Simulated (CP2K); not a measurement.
# PM6 run of BH2Cl (SMILES BCl)

What is the vertical electron affinity of BH2Cl at PM6? 

Program for the calculation: CP2K 2026.2.

2 further runs of the same task are left out: 2 set aside as unsound or not needed.

### 1 Starting point

BH2Cl has 4 atoms, charge 0, and is taken as a singlet. SMILES: `BCl`. Geometry: relaxed at PBE0-D4/def2-TZVP.

Bond lengths: B1–Cl2 1.733 Å, B1–H3 1.190 Å, B1–H4 1.190 Å. Angles: Cl2–B1–H3 118.1°, Cl2–B1–H4 118.1°, H3–B1–H4 123.7°.

### 2 A single-point energy at PM6

gas.inp reads:

```
&GLOBAL
    PROJECT gas
    RUN_TYPE ENERGY
    PRINT_LEVEL MEDIUM
&END GLOBAL

&FORCE_EVAL
    METHOD QUICKSTEP
    &DFT
        # Quickstep
        &QS
            METHOD PM6
            EPS_DEFAULT 1.0E-10
            &SE
                &COULOMB
                    CUTOFF [angstrom] 50
                    RC_RANGE [angstrom] 0
                &END COULOMB
                &EXCHANGE
                    CUTOFF [angstrom] 50
                    RC_RANGE [angstrom] 0
                &END EXCHANGE
            &END SE
        &END QS
        # no periodic images
        &POISSON
            PERIODIC NONE
            POISSON_SOLVER ANALYTIC
        &END POISSON
        # SCF settings
        &SCF
            SCF_GUESS ATOMIC
            EPS_SCF 1.0E-07
            MAX_SCF 100
            &DIAGONALIZATION
                ALGORITHM STANDARD
            &END DIAGONALIZATION
            &MIXING
                METHOD DIRECT_P_MIXING
                ALPHA 0.4
            &END MIXING
        &END SCF
        &PRINT
            &MOMENTS
                PERIODIC F
                REFERENCE COM
                MAX_MOMENT 1
            &END MOMENTS
            &MO ON
                ENERGIES T
                OCCUPATION_NUMBERS T
                NDIGITS 6
                &EACH
                    QS_SCF 0
                &END EACH
                ADD_LAST NUMERIC
            &END MO
            &HIRSHFELD OFF
            &END HIRSHFELD
        &END PRINT
    &END DFT
    # atoms, cell and kinds
    &SUBSYS
        # vacuum box
        &CELL
            ABC 10.5 9.4 9.6
            PERIODIC NONE
        &END CELL
        &COORD
            UNIT bohr
            B     -0.2205310     0.0410071    -0.1422964
            Cl     2.5794762    -0.7470087     1.3628705
            H     -2.0904150    -1.0573018     0.4542902
            H     -0.1636503     1.6493530    -1.7132257
        &END COORD
        &TOPOLOGY
            &CENTER_COORDINATES
            &END CENTER_COORDINATES
        &END TOPOLOGY
    &END SUBSYS
&END FORCE_EVAL
```

Started as:

```bash
$ OMP_NUM_THREADS=1 cp2k.psmp gas.inp > gas.out
```

Standard output:

```text
CP2K| version string:                                       CP2K version 2026.2
[...]
 GLOBAL| Method name                                                        CP2K
[...]
 GLOBAL| Run type                                                         ENERGY
[...]
                             - Atoms:                                          4
[...]
                             - Spherical basis functions:                     15
[...]
 Number of electrons:                                                         12
[...]
     1 P_Mix/Diag. 0.40E+00    0.0     0.64203551       -10.5928945129 -1.06E+01
[...]
    16 DIIS/Diag.  0.61E-07    0.0     0.00000004       -12.3903855784 -4.26E-14
  *** SCF run converged in    16 steps ***
  Core-core repulsion energy [eV]:                            267.34399483141294
  Core Hamiltonian energy [eV]:                              -515.64105299868174
  Two-electron integral energy [eV]:                         -177.72495987220202
  Electronic energy [eV]:                                    -604.50353293478281
  Total energy [eV]:                                         -337.15953810336987
  Atomic reference energy [eV]:                               336.60032252150046
  Heat of formation [kcal/mol]:                               -12.89581869577651
[...]
 SE_DIPOLE| Moment [Debye]          0.83704123      -0.23557663       0.44997731
 SE_DIPOLE| Derivative [a.u.]       0.00000000       0.00000000       0.00000000
 ENERGY| Total FORCE_EVAL ( QS ) energy [hartree]            -12.390385578355467
[...]
```

Wall time 0.48 s (1 thread of Arm Neoverse N1, shared host); peak memory 0.14 GiB.

### 3 The doublet anion

molecule.inp reads:

```
&FORCE_EVAL
 METHOD Quickstep
 &DFT
  CHARGE -1
  MULTIPLICITY 2
  UKS T
  &QS
   METHOD PM6
   EPS_DEFAULT 1.0E-10
   &SE
    &COULOMB
     CUTOFF [angstrom] 50
     RC_RANGE [angstrom] 0
    &END COULOMB
    &EXCHANGE
     CUTOFF [angstrom] 50
     RC_RANGE [angstrom] 0
    &END EXCHANGE
   &END SE
  &END QS
  &POISSON
   PERIODIC NONE
   POISSON_SOLVER ANALYTIC
  &END POISSON
  &SCF
   SCF_GUESS ATOMIC
   EPS_SCF 1.0E-07
   MAX_SCF 80
   ADDED_MOS 4
   &DIAGONALIZATION
    ALGORITHM STANDARD
   &END DIAGONALIZATION
   &MIXING
    METHOD DIRECT_P_MIXING
    ALPHA 0.4
   &END MIXING
  &END SCF
  &PRINT
   &MOMENTS
    PERIODIC F
    REFERENCE COM
    MAX_MOMENT 1
   &END MOMENTS
   &MO ON
    ENERGIES T
    OCCUPATION_NUMBERS T
    NDIGITS 6
    &EACH
     QS_SCF 0
    &END EACH
    ADD_LAST NUMERIC
   &END MO
   &HIRSHFELD OFF
   &END HIRSHFELD
  &END PRINT
 &END DFT
 &SUBSYS
  &CELL
   ABC 10.5 9.4 9.6
   PERIODIC NONE
  &END CELL
  &COORD
   UNIT bohr
   B     -0.2205310     0.0410071    -0.1422964
   Cl     2.5794762    -0.7470087     1.3628705
   H     -2.0904150    -1.0573018     0.4542902
   H     -0.1636503     1.6493530    -1.7132257
  &END COORD
  &TOPOLOGY
   &CENTER_COORDINATES
   &END CENTER_COORDINATES
  &END TOPOLOGY
 &END SUBSYS
&END FORCE_EVAL

&GLOBAL
 PROJECT molecule
 RUN_TYPE ENERGY
 PRINT_LEVEL MEDIUM
&END GLOBAL
```

Started as:

```bash
$ OMP_NUM_THREADS=1 cp2k.psmp -i molecule.inp > molecule.out 2>&1
```

Standard output:

```text
CP2K| version string:                                       CP2K version 2026.2
[...]
 GLOBAL| Method name                                                        CP2K
[...]
 GLOBAL| Run type                                                         ENERGY
[...]
                             - Atoms:                                          4
[...]
                             - Spherical basis functions:                     15
[...]
 Number of electrons:                                                          7
[...]
     1 P_Mix/Diag. 0.40E+00    0.0     0.59134196        -9.4745789925 -9.47E+00
[...]
    63 DIIS/Diag.  0.29E-08    0.0     6.5339E-09       -12.3742938229  6.91E-10
  *** SCF run converged in    63 steps ***
  Core-core repulsion energy [eV]:                            267.34399483141294
  Core Hamiltonian energy [eV]:                              -541.74052339097352
  Two-electron integral energy [eV]:                         -124.65026121579820
  Electronic energy [eV]:                                    -604.06565399887256
  Total energy [eV]:                                         -336.72165916745962
  Atomic reference energy [eV]:                               336.60032252150046
  Heat of formation [kcal/mol]:                                -2.79808974959593
[...]
 SE_DIPOLE| Moment [Debye]         -1.27373548       0.35849191      -0.68467539
 SE_DIPOLE| Derivative [a.u.]       0.00000000       0.00000000       0.00000000
 ENERGY| Total FORCE_EVAL ( QS ) energy [hartree]            -12.374293822852751
[...]
```

Run time: 0.64 s. Hardware: 1 thread of Arm Neoverse N1, shared host; peak memory 0.14 GiB.

### 4 Summary of results

Level: PM6.

| quantity | value |
| --- | --- |
| singlet BH2Cl: total energy | -12.39039 Eh |
| singlet BH2Cl: dipole moment | 0.98 D |
| singlet BH2Cl: HOMO energy | -10.55 eV |
| singlet BH2Cl: heat of formation | -12.9 kcal/mol |
| doublet anion: total energy | -12.37429 Eh |
| doublet anion: HOMO energy (highest over α and β) | 0.32 eV |
| doublet anion: LUMO energy (lowest over α and β) | 5.51 eV |
| doublet anion: heat of formation | -2.8 kcal/mol |
| vertical electron affinity (to the doublet anion) | -0.438 eV |

In words: The anion lies 0.44 eV (10.1 kcal/mol) above the neutral: the electron isn't bound at this level. 
